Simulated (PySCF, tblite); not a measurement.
# C5H10: changes of charge, electronic excitations, EPR parameters, part 2 of 4

tblite 0.8.0 and PySCF 2.14.0. Atoms count from 0. The steps go on from the part before.

## 10. Optimising the geometry at PBE0-D3(BJ)/def2-SVP

This step treats C₅H₁₀+ (doublet), labelled `C[CH][CH+]CC` (the label fixes atoms and charge, not where charge and spin sit).

The job: settings as JSON, then the geometry in Å.

```
{"job": {"xc": "PBE0", "basis": "def2-SVP", "d3": "d3bj", "grid": 1, "kind": "geom"}, "charge": 1, "multiplicity": 2}
C      2.548450    -0.428002     0.250763
C      1.246063    -0.448096    -0.391767
C      0.101770     0.061068     0.170025
C     -1.202560     0.023743    -0.483038
C     -2.347169     0.657419     0.264434
H      2.937778    -1.450844     0.338870
H      3.287372     0.048622    -0.405161
H      2.542344     0.052725     1.225286
H      1.190444    -0.900314    -1.376331
H      0.160743     0.511607     1.154564
H     -1.444263    -1.028306    -0.724878
H     -1.118330     0.450768    -1.498743
H     -3.282105     0.522773    -0.271697
H     -2.452504     0.234640     1.264251
H     -2.183256     1.728065     0.399557
```

The program printed:

```text
step   0  E = -195.83469820  max force = 0.032687
step   1  E = -195.83743880  max force = 0.005400
step   2  E = -195.83750671  max force = 0.000320
step   3  E = -195.83751671  max force = 0.000367
optimisation converged
```

It took 28 s on 1 thread of Intel Xeon Platinum 8488C, shared host; peak memory 0.54 GiB.

Relaxation path:

```
step  energy from step 0 (eV)  largest force component (eV/Å)
   0                   0.0000                          1.6808
   1                  -0.0746                          0.2777
   2                  -0.0764                          0.0165
   3                  -0.0767                          0.0189
```

Distances of close pairs at the start and the end, largest changes first:

```
  bond  before (Å)  after (Å)  change (Å)
 C1–C2       1.373      1.410      +0.037
 C2–H9       1.084      1.100      +0.015
 C1–H8       1.085      1.100      +0.015
C3–H10       1.106      1.119      +0.013
 C0–H6       1.097      1.110      +0.013
 C0–H5       1.098      1.111      +0.013
C4–H12       1.086      1.097      +0.011
C3–H11       1.105      1.115      +0.010
```

The end geometry stands in the next job.

```
                         at the end point                 value
rotational constants (GHz, main isotopes)  21.628, 1.998, 1.892
                                     ⟨S²⟩                 0.752
```

## 11. Harmonic vibrations (C5H10+ (doublet), C[CH][CH+]CC): PBE0-D3(BJ)/def2-SVP

The job: settings as JSON, then the geometry in Å.

```
{"job": {"xc": "PBE0", "basis": "def2-SVP", "d3": "d3bj", "grid": 2, "kind": "hessian"}, "charge": 1, "multiplicity": 2}
C      2.571926    -0.423222     0.245378
C      1.261567    -0.450316    -0.381625
C      0.083280     0.062654     0.197931
C     -1.216394     0.022573    -0.459608
C     -2.377586     0.677487     0.255681
H      2.963867    -1.460463     0.308966
H      3.298002     0.063190    -0.438473
H      2.596111     0.053116     1.232926
H      1.179254    -0.904626    -1.379541
H      0.165360     0.505363     1.201296
H     -1.417283    -1.056300    -0.679524
H     -1.082486     0.400299    -1.500598
H     -3.302897     0.553229    -0.321255
H     -2.537618     0.232726     1.249134
H     -2.205893     1.756298     0.387475
```

The program printed:

```text
coarse grid: 11632 points
cycle   1  E = -195.7813948568  dE =  5.245e-01  |g| = 2.195e-01  |ddm| = 2.583e+00
cycle   2  E = -195.7725564139  dE =  8.838e-03  |g| = 2.560e-01  |ddm| = 6.164e-01
cycle   3  E = -195.8082473536  dE = -3.569e-02  |g| = 3.098e-02  |ddm| = 2.776e-01
cycle   4  E = -195.8086916736  dE = -4.443e-04  |g| = 1.353e-02  |ddm| = 4.450e-02
cycle   5  E = -195.8087984812  dE = -1.068e-04  |g| = 3.375e-03  |ddm| = 1.588e-02
cycle   6  E = -195.8088064902  dE = -8.009e-06  |g| = 1.151e-03  |ddm| = 5.058e-03
final grid: 109760 points
cycle   7  E = -195.8375302827  dE = -2.368e-05  |g| = 4.202e-03  |ddm| = 1.698e-02
cycle   8  E = -195.8375299657  dE =  3.171e-07  |g| = 4.359e-03  |ddm| = 7.752e-03
cycle   9  E = -195.8375398534  dE = -9.888e-06  |g| = 2.581e-04  |ddm| = 3.840e-03
cycle  10  E = -195.8375398886  dE = -3.515e-08  |g| = 1.145e-04  |ddm| = 3.548e-04
cycle  11  E = -195.8375398969  dE = -8.312e-09  |g| = 2.856e-05  |ddm| = 1.642e-04
cycle  12  E = -195.8375398979  dE = -1.002e-09  |g| = 1.378e-05  |ddm| = 6.486e-05
cycle  13  E = -195.8375398980  dE = -1.532e-10  |g| = 6.421e-06  |ddm| = 2.685e-05
cycle  14  E = -195.8375398981  dE = -2.615e-11  |g| = 1.515e-06  |ddm| = 9.189e-06
converged SCF energy = -195.8375398981

mode    cm-1
  1     -98.4
  2     126.3
  3     139.2
  4     186.3
  5     205.3
  6     414.3
  7     456.0
  8     484.5
  9     773.3
 10     834.9
 11     890.3
 12     953.3
 13     965.7
 14    1063.8
 15    1082.1
 16    1117.4
 17    1187.3
 18    1189.1
 19    1242.6
 20    1273.0
 21    1297.2
 22    1308.7
 23    1371.8
 24    1381.4
 25    1412.2
 26    1453.0
 27    1465.4
 28    1470.1
 29    1633.6
 30    2923.6
 31    2963.3
 32    2997.8
 33    3047.1
 34    3073.9
 35    3168.0
 36    3168.2
 37    3174.3
 38    3192.6
 39    3200.7
ZPE 349.224  H(298)-E 370.993  G(298)-E 267.848 kJ/mol  S 345.95 J/(mol K)
```

Run time: 8.8 min. Hardware: 1 thread of Intel Xeon Platinum 8488C, shared host; peak memory 2 GiB.

Zero-point energy 349.22 kJ/mol (xTB gave 338.57). The log holds an imaginary mode, so this geometry is no minimum and the value is not that of one.

## 12. Geometry optimisation at PBE0-D3(BJ)/def2-SVP

This step treats C5H10+ (doublet), labelled `C[CH][CH+]CC` (the label fixes atoms and charge, not where charge and spin sit).

The job: settings as JSON, then the geometry in Å.

```
{"job": {"xc": "PBE0", "basis": "def2-SVP", "d3": "d3bj", "grid": 1, "kind": "geom"}, "charge": 1, "multiplicity": 2}
C      2.573166    -0.415557     0.242347
C      1.266608    -0.425290    -0.393536
C      0.074692     0.022338     0.215991
C     -1.219888     0.007563    -0.452433
C     -2.370749     0.704051     0.242608
H      2.967026    -1.455517     0.262344
H      3.303632     0.103534    -0.412367
H      2.586793     0.012467     1.253470
H      1.197987    -0.814355    -1.422267
H      0.136661     0.371371     1.262309
H     -1.440018    -1.088758    -0.590239
H     -1.091797     0.309687    -1.517063
H     -3.303194     0.551991    -0.316879
H     -2.520482     0.315974     1.262970
H     -2.192535     1.789646     0.311234
```

The program printed:

```text
step   0  E = -195.83762470  max force = 0.003108
step   1  E = -195.83498825  max force = 0.022849
step   2  E = -195.83646991  max force = 0.015629
step   3  E = -195.83719997  max force = 0.009593
step   4  E = -195.83768400  max force = 0.000564
step   5  E = -195.83770090  max force = 0.000483
step   6  E = -195.83774006  max force = 0.001897
step   7  E = -195.83780681  max force = 0.001689
step   8  E = -195.83791979  max force = 0.001474
step   9  E = -195.83806969  max force = 0.002390
step  10  E = -195.83807256  max force = 0.003080
step  11  E = -195.83813917  max force = 0.000973
step  12  E = -195.83814767  max force = 0.000614
step  13  E = -195.83815116  max force = 0.000282
optimisation converged
```

It took 89 s on 1 thread of Intel Xeon Platinum 8488C, shared host; peak memory 0.53 GiB.

Along the way: (the energy doesn't fall at every step)

```
step  energy from step 0 (eV)  largest force component (eV/Å)
   0                   0.0000                          0.1598
   1                   0.0717                          1.1749
   2                   0.0314                          0.8037
   3                   0.0116                          0.4933
   4                  -0.0016                          0.0290
   5                  -0.0021                          0.0248
   6                  -0.0031                          0.0975
   7                  -0.0050                          0.0869
   8                  -0.0080                          0.0758
   9                  -0.0121                          0.1229
  10                  -0.0122                          0.1584
  11                  -0.0140                          0.0500
  12                  -0.0142                          0.0316
  13                  -0.0143                          0.0145
```

Close pairs (by a distance rule), those that changed most:

```
  bond  before (Å)  after (Å)  change (Å)
C3–H11       1.114      1.103      -0.011
 C3–C4       1.514      1.522      +0.008
 C2–H9       1.105      1.100      -0.005
 C2–C3       1.457      1.453      -0.004
 C1–H8       1.102      1.099      -0.003
C4–H13       1.102      1.100      -0.002
C4–H14       1.102      1.100      -0.002
 C0–H5       1.112      1.110      -0.002
```

The final coordinates are the input of the step that follows.

```
                         at the end point                 value
  point group (found at 0.08 Å tolerance)                    C1
rotational constants (GHz, main isotopes)  20.386, 2.009, 1.919
                                     ⟨S²⟩                 0.752
```

## 13. Harmonic vibrations (C₅H₁₀+ (doublet), C[CH][CH+]CC): PBE0-D3(BJ)/def2-SVP

The job: settings as JSON, then the geometry in Å.

```
{"job": {"xc": "PBE0", "basis": "def2-SVP", "d3": "d3bj", "grid": 2, "kind": "hessian"}, "charge": 1, "multiplicity": 2}
C      2.568030    -0.396675     0.228524
C      1.267177    -0.379989    -0.418055
C      0.046716    -0.120222     0.238856
C     -1.246453    -0.082906    -0.422394
C     -2.318310     0.798417     0.203596
H      3.063817    -1.368131     0.020571
H      3.240127     0.326214    -0.279319
H      2.545570    -0.200612     1.307280
H      1.225738    -0.578534    -1.498488
H      0.077460     0.025160     1.328691
H     -1.573816    -1.156592    -0.312961
H     -1.145774     0.043244    -1.513911
H     -3.285787     0.614969    -0.280615
H     -2.431363     0.604079     1.279941
H     -2.065404     1.860286     0.066959
```

The program printed:

```text
coarse grid: 11632 points
cycle   1  E = -195.7821459173  dE =  5.212e-01  |g| = 2.167e-01  |ddm| = 2.580e+00
cycle   2  E = -195.7718044769  dE =  1.034e-02  |g| = 2.593e-01  |ddm| = 6.125e-01
cycle   3  E = -195.8085412708  dE = -3.674e-02  |g| = 3.129e-02  |ddm| = 2.823e-01
cycle   4  E = -195.8090017526  dE = -4.605e-04  |g| = 1.311e-02  |ddm| = 4.426e-02
cycle   5  E = -195.8091003624  dE = -9.861e-05  |g| = 3.481e-03  |ddm| = 1.595e-02
cycle   6  E = -195.8091086978  dE = -8.335e-06  |g| = 1.178e-03  |ddm| = 5.073e-03
final grid: 109760 points
cycle   7  E = -195.8381816069  dE = -2.563e-05  |g| = 4.427e-03  |ddm| = 2.053e-02
cycle   8  E = -195.8381810132  dE =  5.937e-07  |g| = 4.642e-03  |ddm| = 8.135e-03
cycle   9  E = -195.8381922089  dE = -1.120e-05  |g| = 3.279e-04  |ddm| = 4.077e-03
cycle  10  E = -195.8381922663  dE = -5.734e-08  |g| = 1.175e-04  |ddm| = 4.282e-04
cycle  11  E = -195.8381922753  dE = -9.015e-09  |g| = 3.098e-05  |ddm| = 1.689e-04
cycle  12  E = -195.8381922764  dE = -1.121e-09  |g| = 1.371e-05  |ddm| = 6.931e-05
cycle  13  E = -195.8381922766  dE = -1.712e-10  |g| = 5.914e-06  |ddm| = 2.833e-05
cycle  14  E = -195.8381922766  dE = -2.507e-11  |g| = 1.597e-06  |ddm| = 8.691e-06
converged SCF energy = -195.8381922766

mode    cm-1
  1      82.5
  2     123.1
  3     144.4
  4     191.7
  5     229.3
  6     396.0
  7     458.0
  8     613.1
  9     769.0
 10     831.4
 11     887.7
 12     917.9
 13     961.7
 14    1028.5
 15    1064.4
 16    1123.6
 17    1180.9
 18    1211.8
 19    1271.3
 20    1276.3
 21    1306.6
 22    1313.6
 23    1377.0
 24    1381.3
 25    1398.5
 26    1451.9
 27    1464.6
 28    1470.5
 29    1635.0
 30    2839.1
 31    2997.7
 32    3046.5
 33    3075.7
 34    3098.1
 35    3167.3
 36    3174.8
 37    3175.8
 38    3196.9
 39    3200.9
ZPE 350.114  H(298)-E 371.693  G(298)-E 268.904 kJ/mol  S 344.76 J/(mol K)
```

It took 8.7 min on 1 thread of Intel Xeon Platinum 8488C, shared host; peak memory 2 GiB.

Zero-point energy 350.11 kJ/mol (xTB gave 338.57).

## 14. Single point (C5H10): wB97X-D3(BJ)/ma-def2-TZVP

Geometry: PBE0-D3(BJ)/def2-SVP, that of another charge or spin state.

Settings changed since step 13:

```diff
@@ -1,2 +1,2 @@
-{"job": {"xc": "PBE0", "basis": "def2-SVP", "d3": "d3bj", "grid": 2, "kind": "hessian"}, "charge": 1, "multiplicity": 2}
+{"job": {"kind": "sp", "xc": "wB97X", "basis": "ma-def2-TZVP", "d3": "d3bj", "grid": 2}, "charge": 0, "multiplicity": 1}
 C      2.568030    -0.396675     0.228524
```

The program printed:

```text
coarse grid: 11632 points
cycle   1  E = -196.7063070971  dE =  4.904e-01  |g| = 2.199e-01  |ddm| = 2.720e+00
cycle   2  E = -196.7201209933  dE = -1.381e-02  |g| = 9.576e-02  |ddm| = 4.388e-01
cycle   3  E = -196.7223836887  dE = -2.263e-03  |g| = 3.123e-02  |ddm| = 1.418e-01
cycle   4  E = -196.7226868781  dE = -3.032e-04  |g| = 2.805e-03  |ddm| = 6.717e-02
cycle   5  E = -196.7226918785  dE = -5.000e-06  |g| = 8.856e-04  |ddm| = 1.489e-02
final grid: 109760 points
cycle   6  E = -196.7055085457  dE = -4.634e-05  |g| = 2.753e-03  |ddm| = 7.430e-02
cycle   7  E = -196.7055097889  dE = -1.243e-06  |g| = 1.706e-03  |ddm| = 7.711e-03
cycle   8  E = -196.7055104580  dE = -6.691e-07  |g| = 3.251e-04  |ddm| = 2.019e-03
cycle   9  E = -196.7055104785  dE = -2.053e-08  |g| = 1.999e-04  |ddm| = 9.293e-04
cycle  10  E = -196.7055104884  dE = -9.872e-09  |g| = 1.891e-05  |ddm| = 2.273e-04
converged SCF energy = -196.7055104884
```

Run time: 12 s. Hardware: 1 thread of Intel Xeon Platinum 8488C, shared host; peak memory 1 GiB.

## 15. Single point (C₅H₁₀+ (doublet), C[CH][CH+]CC): wB97X-D3(BJ)/ma-def2-TZVP

Geometry: PBE0-D3(BJ)/def2-SVP.

Settings changed since step 14:

```diff
@@ -1,2 +1,2 @@
-{"job": {"kind": "sp", "xc": "wB97X", "basis": "ma-def2-TZVP", "d3": "d3bj", "grid": 2}, "charge": 0, "multiplicity": 1}
+{"job": {"kind": "sp", "xc": "wB97X", "basis": "ma-def2-TZVP", "d3": "d3bj", "grid": 2}, "charge": 1, "multiplicity": 2}
 C      2.568030    -0.396675     0.228524
```

The program printed:

```text
final grid: 109760 points
cycle   1  E = -196.3770153845  dE = -2.737e-02  |g| = 1.854e-01  |ddm| = 5.903e-01
cycle   2  E = -196.3859180163  dE = -8.903e-03  |g| = 1.336e-01  |ddm| = 2.713e-01
cycle   3  E = -196.3949159020  dE = -8.998e-03  |g| = 8.795e-03  |ddm| = 1.156e-01
cycle   4  E = -196.3949992693  dE = -8.337e-05  |g| = 4.729e-03  |ddm| = 1.401e-02
cycle   5  E = -196.3950355913  dE = -3.632e-05  |g| = 1.409e-03  |ddm| = 1.180e-02
cycle   6  E = -196.3950420383  dE = -6.447e-06  |g| = 6.219e-04  |ddm| = 3.842e-03
cycle   7  E = -196.3950430482  dE = -1.010e-06  |g| = 2.137e-04  |ddm| = 1.927e-03
cycle   8  E = -196.3950431432  dE = -9.506e-08  |g| = 9.025e-05  |ddm| = 7.056e-04
cycle   9  E = -196.3950431575  dE = -1.430e-08  |g| = 3.098e-05  |ddm| = 2.397e-04
cycle  10  E = -196.3950431605  dE = -2.925e-09  |g| = 1.223e-05  |ddm| = 1.026e-04
converged SCF energy = -196.3950431605
```

Wall time 23 s (1 thread of Intel Xeon Platinum 8488C, shared host); peak memory 1.2 GiB.

## 16. Single point (C₅H₁₀): wB97X-D3(BJ)/ma-def2-TZVP in dichloromethane

Geometry: PBE0-D3(BJ)/def2-SVP.

The job: settings as JSON, then the geometry in Å.

```
{"job": {"kind": "sp", "xc": "wB97X", "basis": "ma-def2-TZVP", "d3": "d3bj", "grid": 2, "solvent": "dichloromethane"}, "charge": 0, "multiplicity": 1}
C      2.546691    -0.303946     0.229077
C      1.192279    -0.275601    -0.397768
C      0.031366    -0.356724     0.259136
C     -1.326155    -0.316619    -0.369251
C     -2.169781     0.862297     0.107602
H      3.146990    -1.147805    -0.151229
H      3.115486     0.612050    -0.004239
H      2.485420    -0.396688     1.323676
H      1.163045    -0.182711    -1.492341
H      0.054060    -0.444225     1.355086
H     -1.861002    -1.255746    -0.136660
H     -1.221792    -0.286623    -1.466642
H     -3.172778     0.848214    -0.345850
H     -2.298590     0.844693     1.201768
H     -1.691633     1.819323    -0.152406
```

The program printed:

```text
final grid: 109760 points
cycle   1  E = -196.7231052127  dE = -1.103e-04  |g| = 6.375e-03  |ddm| = 1.330e-01
cycle   2  E = -196.7231176118  dE = -1.240e-05  |g| = 3.673e-03  |ddm| = 3.696e-02
cycle   3  E = -196.7231213986  dE = -3.787e-06  |g| = 7.156e-04  |ddm| = 7.287e-03
cycle   4  E = -196.7231218352  dE = -4.366e-07  |g| = 1.509e-04  |ddm| = 7.702e-03
cycle   5  E = -196.7231218455  dE = -1.030e-08  |g| = 5.776e-05  |ddm| = 6.798e-04
cycle   6  E = -196.7231218469  dE = -1.409e-09  |g| = 1.517e-05  |ddm| = 3.302e-04
converged SCF energy = -196.7231218469
```

Wall time 11 s (1 thread of Intel Xeon Platinum 8488C, shared host); peak memory 1.2 GiB.

## 17. Single point (C₅H₁₀+ (doublet), C[CH][CH+]CC): wB97X-D3(BJ)/ma-def2-TZVP in dichloromethane

Geometry: PBE0-D3(BJ)/def2-SVP.

The job: settings as JSON, then the geometry in Å.

```
{"job": {"kind": "sp", "xc": "wB97X", "basis": "ma-def2-TZVP", "d3": "d3bj", "grid": 2, "solvent": "dichloromethane"}, "charge": 1, "multiplicity": 2}
C      2.568030    -0.396675     0.228524
C      1.267177    -0.379989    -0.418055
C      0.046716    -0.120222     0.238856
C     -1.246453    -0.082906    -0.422394
C     -2.318310     0.798417     0.203596
H      3.063817    -1.368131     0.020571
H      3.240127     0.326214    -0.279319
H      2.545570    -0.200612     1.307280
H      1.225738    -0.578534    -1.498488
H      0.077460     0.025160     1.328691
H     -1.573816    -1.156592    -0.312961
H     -1.145774     0.043244    -1.513911
H     -3.285787     0.614969    -0.280615
H     -2.431363     0.604079     1.279941
H     -2.065404     1.860286     0.066959
```

The program printed:

```text
final grid: 109760 points
cycle   1  E = -196.4763941609  dE = -9.077e-04  |g| = 1.023e-02  |ddm| = 2.279e-01
cycle   2  E = -196.4764835207  dE = -8.936e-05  |g| = 5.290e-03  |ddm| = 5.677e-02
cycle   3  E = -196.4765041325  dE = -2.061e-05  |g| = 1.843e-03  |ddm| = 1.107e-02
cycle   4  E = -196.4765102386  dE = -6.106e-06  |g| = 6.260e-04  |ddm| = 1.012e-02
cycle   5  E = -196.4765111752  dE = -9.366e-07  |g| = 3.487e-04  |ddm| = 1.541e-03
cycle   6  E = -196.4765115468  dE = -3.716e-07  |g| = 1.252e-04  |ddm| = 1.133e-03
cycle   7  E = -196.4765116049  dE = -5.804e-08  |g| = 3.731e-05  |ddm| = 5.372e-04
cycle   8  E = -196.4765116084  dE = -3.533e-09  |g| = 2.115e-05  |ddm| = 1.241e-04
converged SCF energy = -196.4765116084
```

Wall time 20 s (1 thread of Intel Xeon Platinum 8488C, shared host); peak memory 1.2 GiB.

## 18. Changes of charge: wB97X-D3(BJ)/ma-def2-TZVP

This step combines the energies above: geometries from PBE0-D3(BJ)/def2-SVP, zero-point and thermal terms from PBE0-D3(BJ)/def2-SVP.

The job: settings as JSON, then the geometry in Å.

```
{"job": {"kind": "rx", "dirs": [1], "geom": {"xc": "PBE0", "basis": "def2-SVP", "d3": "d3bj", "grid": 1}, "hess": 1, "level": {"xc": "wB97X", "basis": "ma-def2-TZVP", "d3": "d3bj", "solvents": ["dichloromethane"]}}, "charge": 0, "multiplicity": 1}
C      2.546691    -0.303946     0.229077
C      1.192279    -0.275601    -0.397768
C      0.031366    -0.356724     0.259136
C     -1.326155    -0.316619    -0.369251
C     -2.169781     0.862297     0.107602
H      3.146990    -1.147805    -0.151229
H      3.115486     0.612050    -0.004239
H      2.485420    -0.396688     1.323676
H      1.163045    -0.182711    -1.492341
H      0.054060    -0.444225     1.355086
H     -1.861002    -1.255746    -0.136660
H     -1.221792    -0.286623    -1.466642
H     -3.172778     0.848214    -0.345850
H     -2.298590     0.844693     1.201768
H     -1.691633     1.819323    -0.152406
```

Output (the driver's rows laid out field by field):

```text
ionisation and electron attachment, wB97X-D3(BJ)/ma-def2-TZVP // PBE0-D3(BJ)/def2-SVP

row 1
  change                  oxidation
  charge                  1
  multiplicity            2
  vertical_ev             9.0998
  vertical_s2             0.752
  formula                 C5H10
  smiles                  C[CH][CH+]CC
  kept                    yes
  pieces                  1
  point_group             C1
  adiabatic_electronic_ev 8.8704
  adiabatic_ev            8.7789
  free_energy_ev          8.7438
  s2                      0.753
  bonds_moved             1 2 1.336 1.41; 2 3 1.496 1.453; 0 1 1.493 1.453; 3 10 1.105 1.128
  spin_on                 1 C 0.439; 2 C 0.39
  charge_moved            2 C 0.231; 1 C 0.227; 10 H 0.089
  vertical_back_ev        8.4482
  relaxation_parent_ev    0.4221
  relaxation_ion_ev       0.2294
  reorganisation_ev       0.6515
  solution                solvent dichloromethane, absolute_potential_v 6.584, solvation_parent_kj -5.51, solvation_ion_kj -213.9
```

It took 26 min on 1 thread of Intel Xeon Platinum 8488C, shared host; peak memory 1.2 GiB.

Energy taken up on oxidation, or given off on reduction (eV; adiabatic with zero-point energy):

```
                    change       product  vertical  adiabatic  free energy  reorganisation  ⟨S²⟩
oxidation (multiplicity 2)  C[CH][CH+]CC      9.10       8.78         8.74            0.65  0.75
```

On oxidation to multiplicity 2 charge changes most on C2 (+0.23 e), C1 (+0.23 e), H10 (+0.09 e); the spin sits on C1 (0.44), C2 (0.39); the bond C1–C2 goes from 1.336 to 1.410 Å; the absolute potential is 6.58 V in dichloromethane.

(Continued in part 3 of 4.)
